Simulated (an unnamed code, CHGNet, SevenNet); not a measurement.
# Chalcopyrite AgAlSe2: lattice parameter c by level of theory

No measured value is used here.

```
level (code)              value (Å)
------------------------  ---------
CHGNet 0.3.0 (CHGNet)        11.139
CHGNet-r²SCAN (CHGNet)       10.353
SevenNet-l3i5 (SevenNet)     11.073
LDA (unnamed code)                 10.977
PBE (unnamed code)                 11.122
PBEsol (unnamed code)              11.029
r²SCAN (unnamed code)              10.929
HSE06 (unnamed code)               10.993
```

Cutoffs and k meshes differ between the levels. The unnamed code's density-functional and Hartree–Fock values are scalar-relativistic unless marked +SOC, with PAW data made under PBE.

Machine-learned potentials (CHGNet 0.3.0, CHGNet-r²SCAN, SevenNet-l3i5) are trained on DFT data, which may include these solids.

The unnamed code is a program for electronic structure.
